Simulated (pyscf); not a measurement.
`[CH3][CH3]` + `[SiH3]` [doublet] → `[CH3][CH2][SiH3]` + `[H]` [doublet], a substitution at C (doublet surface; C–H broken, C–Si formed). Structures and frequencies: ωB97X-D3(BJ)/def2-SVP in PySCF. Energies in kcal/mol from the separated reactants.

Small-basis levels: PySCF, no dispersion term, spherical d functions. AM1 to PM7: differences of heats of formation from MOPAC, which are fitted to 298 K values and so differ in kind from electronic energies by zero-point and thermal terms. GFN2-xTB: tblite. Open shells are spin-unrestricted. 

| level | barrier | reaction energy |
|---|---|---|
| HF/STO-3G | 82.7 | +18.4 |
| MP2/6-31G* | 59.4 | +15.2 |
| B3LYP/3-21G | 53.1 | +28.2 |
| B3LYP/LANL2DZ | 56.5 | +29.6 |
| B3LYP/6-31G* | 53.1 | +26.2 |
| M06-2X/6-31G* | 51.7 | +21.7 |
| B3LYP/def2-SVP | 50.9 | +24.5 |
| GFN2-xTB | 52.5 | +13.9 |
| PM7 | 52.5 | +29.4 |
| ωB97M-D3(BJ)/def2-TZVP | 49.0 | +18.9 |

Against the last row the barrier runs from +1.9 (B3LYP/def2-SVP) to +33.6 kcal/mol (HF/STO-3G). ωB97M-D3(BJ)/def2-TZVP has limits of its own. The same reactants have a lower exit, to •H₂C–CH₃ + SiH₄ (barrier +20.0 kcal/mol at ωB97M-D3(BJ)/def2-TZVP, against +49.0 kcal/mol here). H₃C–CH₂–SiH₃ lies 12.8 kcal/mol over its isomer H₃C–SiH₂–CH₃ (electronic energy, ωB97M-D3(BJ)/def2-TZVP). This is the saddle that the search found; another between the same sides may lie lower. The angle at the attacked C is 166°.
